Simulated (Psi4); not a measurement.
# HF/STO-3G run of C3H4 (propyne)

Aim: the vertical ionisation energy of C3H4 (propyne) at HF/STO-3G, from 2 runs. 

The calculation is run with Psi4 1.11.

4 further runs of the same task are left out: 2 that didn't finish, 2 set aside as unsound or not needed.

## Step 1: Starting point

The species is C3H4 (7 atoms), meant as a singlet with charge 0. As SMILES, `C#CC`. The shape is that of a PBE0-D4/def2-TZVP optimisation.

Bond lengths: C1–C2 1.200 Å, C2–C3 1.449 Å, C1–H4 1.064 Å, C3–H5 1.093 Å, C3–H6 1.093 Å, C3–H7 1.093 Å. Angles: C1–C2–C3 180.0°, C2–C1–H4 180.0°, C2–C3–H5 110.9°, C2–C3–H6 110.9°, C2–C3–H7 110.9°, H5–C3–H6 108.0°, H5–C3–H7 108.0°, H6–C3–H7 108.0°.

## Step 2: A single-point energy at HF/STO-3G

calc.in reads:

```
memory 1600 mb

molecule {
  C     -1.347190    -0.669570    -0.791960
  C     -0.396330    -0.196990    -0.233110
  C      0.752130     0.373790     0.442180
  H     -2.190260    -1.088470    -1.287720
  H      1.261230     1.096880    -0.199350
  H      0.449670     0.887820     1.357540
  H      1.470770    -0.403460     0.712420
  symmetry c1
  no_reorient
  no_com
}

set {
  basis STO-3G
  puream true
  e_convergence 1e-09
  d_convergence 1e-08
  scf_type pk
}

energy_value, wavefunction = energy("hf", return_wfn=True)
oeprop(wavefunction, "LOWDIN_CHARGES", "DIPOLE", "QUADRUPOLE", title="HF")
print_variables()
```

Run with:

```console
$ psi4 -i calc.in -o calc.out -n 1
```

calc.out:

```text
[...]
  Running in c1 symmetry.
[...]
  Nuclear repulsion =   58.945343781628985
[...]
  Multiplicity = 1
[...]
  Nalpha       = 11
  Nbeta        = 11
[...]
    Number of basis functions: 19
[...]
   @RHF iter   1:  -114.43721117342977   -2.29653e+00   5.63489e-03 ADIIS/DIIS
[...]
   @RHF iter   9:  -114.44542089890449   -4.97380e-13   8.03508e-09 DIIS
[...]
    Orbital Energies [Eh]
    ---------------------
    Doubly Occupied:
       1A    -11.074709     2A    -10.995807     3A    -10.976766
       4A     -0.998367     5A     -0.896169     6A     -0.660098
       7A     -0.559187     8A     -0.557020     9A     -0.557019
      10A     -0.324724    11A     -0.324724
[...]
  @RHF Final Energy:  -114.44542089890449
   => Energetics <=
    Nuclear Repulsion Energy =             58.9453437816289849
    One-Electron Energy =                -270.9323484686080405
    Two-Electron Energy =                  97.5415837880745613
    Total Energy =                       -114.4454208989044872
[...]
 Multipole Moments:
 ------------------------------------------------------------------------------------
     Multipole            Electronic (a.u.)      Nuclear  (a.u.)        Total (a.u.)
 ------------------------------------------------------------------------------------
 L = 1.  Multiply by 2.5417464519 to convert [e a0] to [Debye]
 Dipole X            :          9.5143085           -9.3672401            0.1470684
 Dipole Y            :          4.7291186           -4.6560017            0.0731169
 Dipole Z            :          5.5939576           -5.5075123            0.0864453
 Magnitude           :                                                    0.1856017
 L = 2.  Multiply by 1.3450342976 to convert [e a0^2] to [Debye ang]
 Quadrupole XX       :        -97.2374761           85.6323308          -11.6051453
 Quadrupole XY       :        -39.0229406           39.7844397            0.7614992
[...]
```

Run time: 2.8 s. Hardware: 1 thread of Intel Xeon at 2.70GHz, shared host; peak memory 0.18 GiB.

## Step 3: The doublet cation, same level

c3h4.xyz reads:

```xyz
7
C3H4
C     -1.347190    -0.669570    -0.791960
C     -0.396330    -0.196990    -0.233110
C      0.752130     0.373790     0.442180
H     -2.190260    -1.088470    -1.287720
H      1.261230     1.096880    -0.199350
H      0.449670     0.887820     1.357540
H      1.470770    -0.403460     0.712420
```

run_ase.py reads:

```python
import numpy as np
from ase.calculators.psi4 import Psi4
from ase.io import read

mol = read('c3h4.xyz')
calc = Psi4(atoms=mol, method='scf', basis='STO-3G', memory='1600MB', num_threads=1, charge=1, multiplicity=2, label='psi4-calc', reference='uhf')
calc.psi4.set_options({'puream': True, 'e_convergence': 1e-09, 'd_convergence': 1e-08, 'scf_type': 'pk', 'maxiter': 100})
mol.calc = calc

print(f'energy: {mol.get_potential_energy():.6f} eV')
```

Run with:

```console
$ python run_ase.py
```

psi4-calc.dat:

```text
[...]
  Running in c1 symmetry.
[...]
  Nuclear repulsion =   58.945343781628985
[...]
  Multiplicity = 2
[...]
  Nalpha       = 11
  Nbeta        = 10
[...]
    Number of basis functions: 19
[...]
   @UHF iter   1:  -114.11808528698330   -1.97740e+00   1.00937e-02 ADIIS/DIIS
[...]
   @UHF iter  18:  -114.15206575439986   -1.56319e-13   5.57039e-09 DIIS
[...]
   @S^2 Observed:                7.588661703E-01
[...]
    Orbital Energies [Eh]
    ---------------------
    Alpha Occupied:
       1A    -11.481676     2A    -11.460268     3A    -11.344442
       4A     -1.407442     5A     -1.228838     6A     -1.013453
       7A     -0.880536     8A     -0.851519     9A     -0.830263
      10A     -0.734996    11A     -0.706739
    Alpha Virtual:
      12A     -0.036979    13A      0.001207    14A      0.218629
      15A      0.407967    16A      0.453929    17A      0.461789
      18A      0.491869    19A      1.047838
    Beta Occupied:
[...]
  @UHF Final Energy:  -114.15206575439986
   => Energetics <=
    Nuclear Repulsion Energy =             58.9453437816289849
    One-Electron Energy =                -263.2852428485828113
    Two-Electron Energy =                  90.1878333125539626
    Total Energy =                       -114.1520657543998567
  UHF NO Occupations:
  HONO-2 :    9  A 1.9987504
  HONO-1 :   10  A 1.9972159
[...]
 Multipole Moments:
 ------------------------------------------------------------------------------------
     Multipole            Electronic (a.u.)      Nuclear  (a.u.)        Total (a.u.)
 ------------------------------------------------------------------------------------
 L = 1.  Multiply by 2.5417464519 to convert [e a0] to [Debye]
 Dipole X            :         -2.4672114            1.9502263           -0.5169850
 Dipole Y            :         -1.2148306            0.9693508           -0.2454797
 Dipole Z            :         -1.4166597            1.1466301           -0.2700296
 Magnitude           :                                                    0.6328110
[...]
```

On the terminal:

```text
energy: -3106.235927 eV
```

It took 2.6 s on 1 thread of Intel Xeon at 2.70GHz, shared host; peak memory 0.19 GiB.

## Step 4: Outcome

At HF/STO-3G:

| quantity | value |
| --- | --- |
| singlet C3H4: total energy | -114.44542 Eh |
| singlet C3H4: dipole moment | 0.47 D |
| singlet C3H4: HOMO energy | -8.84 eV |
| singlet C3H4: LUMO energy | 10.81 eV |
| singlet C3H4: HOMO–LUMO gap | 19.64 eV |
| doublet cation: total energy | -114.15207 Eh |
| doublet cation: HOMO energy (highest over α and β) | -18.62 eV |
| doublet cation: LUMO energy (lowest over α and β) | -7.12 eV |
| doublet cation: ⟨S²⟩ | 0.759 |
| vertical ionisation energy (to the doublet cation) | 7.983 eV |

What this shows: Removing an electron at fixed nuclei costs 7.98 eV (184 kcal/mol). −ε(HOMO) before ionisation, 8.84 eV, is 0.85 eV above this ionisation energy. In a minimal basis such a difference can be off by several eV, whatever the method.
